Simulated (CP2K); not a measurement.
# Pade/SZV-MOLOPT-SR-GTH (core potential) run of SiS (SMILES [Si-]#[S+])

What is the energy change on altering one bond length of SiS at Pade/SZV-MOLOPT-SR-GTH (core potential)? 

The results are computed with CP2K 2026.2.

13 further runs of the same task are left out: 10 that didn't finish, 3 set aside as unsound or not needed.

**1. The system as given**

The species is SiS (2 atoms), meant as a singlet with charge 0. SMILES: `[Si-]#[S+]`. Geometry: the measured bond length.

Bond lengths: Si1–S2 1.929 Å.

**2. The energy at Pade/SZV-MOLOPT-SR-GTH (core potential)**

Contents of gas.inp:

```
&GLOBAL
 PROJECT_NAME gas
 RUN_TYPE ENERGY
 PRINT_LEVEL MEDIUM
&END GLOBAL
&FORCE_EVAL
 METHOD QUICKSTEP
 &DFT
  BASIS_SET_FILE_NAME BASIS_MOLOPT
  POTENTIAL_FILE_NAME GTH_POTENTIALS
  &QS
   METHOD GPW
   EPS_DEFAULT 1.0E-10
  &END QS
  &MGRID
   CUTOFF 400
   REL_CUTOFF 50
   NGRIDS 4
  &END MGRID
  &POISSON
   PERIODIC NONE
   POISSON_SOLVER MULTIPOLE
  &END POISSON
  &SCF
   SCF_GUESS ATOMIC
   EPS_SCF 1.0E-06
   MAX_SCF 40
   &OT
    MINIMIZER DIIS
    PRECONDITIONER FULL_ALL
   &END OT
   &OUTER_SCF
    EPS_SCF 1.0E-06
    MAX_SCF 8
   &END OUTER_SCF
  &END SCF
  &XC
   &XC_FUNCTIONAL PADE
   &END XC_FUNCTIONAL
  &END XC
  &PRINT
   &MOMENTS
    PERIODIC F
    REFERENCE COM
    MAX_MOMENT 1
   &END MOMENTS
   &MO_CUBES
    NLUMO 3
    NHOMO -1
    WRITE_CUBE F
   &END MO_CUBES
   &HIRSHFELD OFF
   &END HIRSHFELD
  &END PRINT
 &END DFT
 &SUBSYS
  &CELL
   ABC 7 7 8.9
   PERIODIC NONE
  &END CELL
  &COORD
   Si     0.000000     0.000000     0.000000
   S      0.000000     0.000000     1.929321
  &END COORD
  &TOPOLOGY
   &CENTER_COORDINATES
   &END CENTER_COORDINATES
  &END TOPOLOGY
  &KIND Si
   BASIS_SET SZV-MOLOPT-SR-GTH-q4
   POTENTIAL GTH-PADE-q4
  &END KIND
  &KIND S
   BASIS_SET SZV-MOLOPT-SR-GTH-q6
   POTENTIAL GTH-PADE-q6
  &END KIND
 &END SUBSYS
&END FORCE_EVAL
```

Launch:

```
OMP_NUM_THREADS=1 cp2k.psmp -i gas.inp -o gas.out
```

What it wrote (excerpt; [...] marks lines left out):

```text
CP2K| version string:                                       CP2K version 2026.2
[...]
 GLOBAL| Method name                                                        CP2K
[...]
 GLOBAL| Run type                                                         ENERGY
[...]
 DFT| Spin restricted Kohn-Sham (RKS) calculation                            RKS
 DFT| Multiplicity                                                             1
[...]
 DFT| Charge                                                                   0
[...]
 FUNCTIONAL| PADE:
 QS| Method:                                                                 GPW
[...]
 QS| Density cutoff [a.u.]:                                                200.0
[...]
 QS| Relative density cutoff [a.u.]:                                        25.0
[...]
                             - Atoms:                                          2
[...]
                             - Spherical basis functions:                      8
[...]
 Number of electrons:                                                         10
[...]
     1 OT DIIS     0.15E+00    0.1     0.24263393       -13.7694666735 -1.38E+01
[...]
    10 OT DIIS     0.15E+00    0.2     0.00000054       -13.9435413605 -2.17E-11
  *** SCF run converged in    10 steps ***
[...]
  Overlap energy of the core charge distribution:               0.00000001349394
  Self energy of the core charge distribution:                -34.43754600875916
  Core Hamiltonian energy:                                      8.33950561080806
  Hartree energy:                                              15.57231107381607
  Exchange-correlation energy:                                 -3.41781204980981
  Total energy:                                               -13.94354136045090
[...]
                     Mulliken Population Analysis
 #  Atom  Element  Kind  Atomic population                           Net charge
       1     Si       1          4.163316                             -0.163316
       2     S        2          5.836684                              0.163316
 # Total charge                             10.000000                  0.000000
[...]
  Dipole moment [Debye]
    X= -0.2188854E-06 Y= -0.5290343E-06 Z=  0.1805919E+01  Total=      1.8059189
[...]
 HOMO - LUMO gap [eV] :    3.441018
 ENERGY| Total FORCE_EVAL ( QS ) energy [hartree]            -13.943541360450901
[...]
```

It took 2.3 s on 1 thread of Arm Neoverse V1, shared host; peak memory 0.41 GiB.

**3. The distorted shape at the same level**

Contents of job.inp:

```
&GLOBAL
 PROJECT_NAME job
 RUN_TYPE ENERGY
 PRINT_LEVEL MEDIUM
&END
&FORCE_EVAL
 METHOD Quickstep
 &DFT
  BASIS_SET_FILE_NAME BASIS_MOLOPT
  POTENTIAL_FILE_NAME GTH_POTENTIALS
  &QS
   METHOD GPW
   EPS_DEFAULT 1.0E-10
  &END
  &MGRID
   CUTOFF 400
   REL_CUTOFF 50
   NGRIDS 4
  &END
  &POISSON
   PERIODIC NONE
   POISSON_SOLVER MULTIPOLE
  &END
  &SCF
   SCF_GUESS ATOMIC
   EPS_SCF 1.0E-06
   MAX_SCF 40
   &OT
    MINIMIZER CG
    PRECONDITIONER FULL_ALL
   &END
   &OUTER_SCF
    EPS_SCF 1.0E-06
    MAX_SCF 5
   &END
  &END
  &XC
   &XC_FUNCTIONAL PADE
   &END
  &END
  &PRINT
   &MOMENTS
    PERIODIC F
    REFERENCE COM
    MAX_MOMENT 1
   &END
   &MO_CUBES
    NLUMO 1
    NHOMO -1
    WRITE_CUBE F
   &END
   &HIRSHFELD OFF
   &END
  &END
 &END
 &SUBSYS
  &CELL
   ABC 7 7 10.5
   PERIODIC NONE
  &END
  &COORD
   UNIT bohr
   Si     0.0000000     0.0000000    -2.9167526
   S      0.0000000     0.0000000     3.6458883
  &END
  &TOPOLOGY
   &CENTER_COORDINATES
   &END
  &END
  &KIND Si
   BASIS_SET SZV-MOLOPT-SR-GTH-q4
   POTENTIAL GTH-PADE-q4
  &END
  &KIND S
   BASIS_SET SZV-MOLOPT-SR-GTH-q6
   POTENTIAL GTH-PADE-q6
  &END
 &END
&END
```

Launch:

```
OMP_NUM_THREADS=1 cp2k.psmp -i job.inp > job.out 2>&1
```

What it wrote (excerpt; [...] marks lines left out):

```text
CP2K| version string:                                       CP2K version 2026.2
[...]
 GLOBAL| Method name                                                        CP2K
[...]
 GLOBAL| Run type                                                         ENERGY
[...]
 DFT| Spin restricted Kohn-Sham (RKS) calculation                            RKS
 DFT| Multiplicity                                                             1
[...]
 DFT| Charge                                                                   0
[...]
 FUNCTIONAL| PADE:
 QS| Method:                                                                 GPW
[...]
 QS| Density cutoff [a.u.]:                                                200.0
[...]
 QS| Relative density cutoff [a.u.]:                                        25.0
[...]
                             - Atoms:                                          2
[...]
                             - Spherical basis functions:                      8
[...]
 Number of electrons:                                                         10
[...]
     1 OT CG       0.15E+00    0.2     0.17997509       -13.5496267759 -1.35E+01
[...]
    38 OT CG       0.87E-01    0.2     0.00000074       -13.7061332814 -5.67E-12
  *** SCF run converged in    38 steps ***
[...]
  Overlap energy of the core charge distribution:               0.00000000000000
  Self energy of the core charge distribution:                -34.43754600875916
  Core Hamiltonian energy:                                      8.53790794708852
  Hartree energy:                                              15.51271450390597
  Exchange-correlation energy:                                 -3.31920972363836
  Total energy:                                               -13.70613328140302
[...]
                     Mulliken Population Analysis
 #  Atom  Element  Kind  Atomic population                           Net charge
       1     Si       1          4.086642                             -0.086642
       2     S        2          5.913358                              0.086642
 # Total charge                             10.000000                 -0.000000
[...]
  Dipole moment [Debye]
    X=  0.1136131E-05 Y=  0.1589631E-05 Z=  0.9625385E+00  Total=      0.9625385
[...]
 HOMO - LUMO gap [eV] :    0.451926
 ENERGY| Total FORCE_EVAL ( QS ) energy [hartree]            -13.706133281403025
[...]
```

Run time: 12 s. Hardware: 1 thread of Arm Neoverse V1, shared host; peak memory 0.47 GiB.

**4. What came out**

At Pade/SZV-MOLOPT-SR-GTH (core potential):

| quantity | value |
| --- | --- |
| first shape: total energy | -13.94354 Eh |
| first shape: dipole moment | 1.81 D |
| first shape: HOMO energy | -4.31 eV |
| first shape: LUMO energy | -0.87 eV |
| first shape: HOMO–LUMO gap | 3.44 eV |
| distorted shape: total energy | -13.70613 Eh |
| distorted shape: dipole moment | 0.96 D |
| distorted shape: HOMO energy | -2.57 eV |
| distorted shape: LUMO energy | -2.12 eV |
| distorted shape: HOMO–LUMO gap | 0.45 eV |
| energy change with the Si1–S2 bond stretched from 1.929 to 3.473 Å | 6.460 eV |

What this shows: One bond (distorted shape) is far stretched, which a spin-restricted single reference describes badly; a broken-symmetry solution may lie lower. With the Si1–S2 bond stretched from 1.929 to 3.473 Å the energy rises by 6.46 eV (149 kcal/mol). The first shape isn't relaxed at this level, so the change isn't measured from a minimum. A restricted reference can't describe the breaking bond well at this length. The minimal basis adds a large error of its own.
